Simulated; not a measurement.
The input, for the program:

```yaml
crystal:
  periodic: [false, false, false]
  atoms:
    - {symbol: Cl, position_ang: [0.000000, 0.000000, -1.772667]}
    - {symbol: H, position_ang: [0.000000, 0.000000, 0.211333]}
    - {symbol: Cl, position_ang: [0.000000, 0.000000, 1.561333]}
basis:
  gaussian: {orbitals: cc-pVDZ, fitting: {mean_field: def2-universal-jkfit}}
magnetization: {spin_polarized: false, initial_magnetization: 1}
correlation: {method: sc_nevpt2, electrons: all, active_space: {window: {electrons: 5, orbitals: 6}}}
output: {forces: true}
```

```sh
$ dft run in.yaml --threads 1 --pin off --events-out ev --progress --plain --max-ram 2393MiB
```

Output:

```
274 factors; integrals over basis functions are off by at most 2.2e-1 eV
mean field evaluation 1: about -25020.9986 eV, gradient 1.1e1 eV
mean field evaluation 2: about -25021.8296 eV, gradient 3.8e0 eV
mean field evaluation 4: about -25021.9167 eV, gradient 2.8e-1 eV
mean field evaluation 8: about -25021.9289 eV, gradient 3.1e-1 eV
mean field evaluation 16: about -25022.0676 eV, gradient 1.6e-7 eV
mean field evaluation 32: about -25022.0676 eV, gradient 2.4e-6 eV
mean field evaluation 64: about -25022.0289 eV, gradient 3.2e-1 eV
mean field -25022.06757235 eV, -919.5440227172 hartree, gradient 1.4e-7 eV, S^2 0.750000; 12 other end points of the search recorded, 0 dependent functions left out
reference -25022.06757235 eV, -919.5440227172 hartree; 18, 17 occupied and 23, 24 virtual orbitals, 274 factors
state -25023.15740840 eV, -919.5840734536 hartree
state -25023.15740840 eV, -919.5840734536 hartree; corrected -25029.67830669 eV, -919.8237120457 hartree
state -25023.05553133 eV, -919.5803295401 hartree
state -25023.05553133 eV, -919.5803295401 hartree; corrected -25029.56308122 eV, -919.8194775878 hartree
state -25023.15740840 eV, -919.5840734536 hartree; corrected -25029.67830669 eV, -919.8237120457 hartree
the calculation of the forces begins
Total energy: -25029.67830669 eV, -919.8237120457 hartree
Atom 0 at     0.000000     0.000000    -1.772667 Å, force    -0.000000    -0.000000    -0.899057 eV/Å
Atom 1 at     0.000000     0.000000     0.211333 Å, force     0.000000     0.000000     1.984620 eV/Å
Atom 2 at     0.000000     0.000000     1.561333 Å, force    -0.000000    -0.000000    -1.085563 eV/Å
Dipole moment:     0.000000     0.000000    -0.494660 e Å
```

Natural occupations: 1.9841 1.9715 1.0000 0.0269 0.0109 0.0066.

Forces (eV/Å):
```
Cl   0.000  0.000 -0.899
H    0.000  0.000  1.985
Cl   0.000  0.000 -1.086
```

Ran on 1 thread of Arm Neoverse V2, shared host: 4.7 s wall, 0.17 GiB peak host memory.
